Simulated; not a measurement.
Input:

Input:
```yaml
crystal:
  periodic: [false, false, false]
  atoms:
    - {symbol: B, position_ang: [-0.12810609, -0.40560462, -0.23822049]}
    - {symbol: Cl, position_ang: [1.71467412, -0.21731930, -0.45425558]}
    - {symbol: Cl, position_ang: [-0.60316472, -0.66066942, 1.54705895]}
    - {symbol: Cl, position_ang: [-1.07383114, 0.99728420, -1.02273852]}
basis:
  gaussian:
    orbitals: def2-TZVPD
hamiltonian:
  xc: {name: r2SCANh}
total_charge: -1
magnetization: {spin_polarized: true, initial_magnetization: 1}
output: {forces: true}
```

Which total energy does the run end on?

-1405.53652 Eh (r2SCANh/def2-TZVPD). The basis has 175 functions.
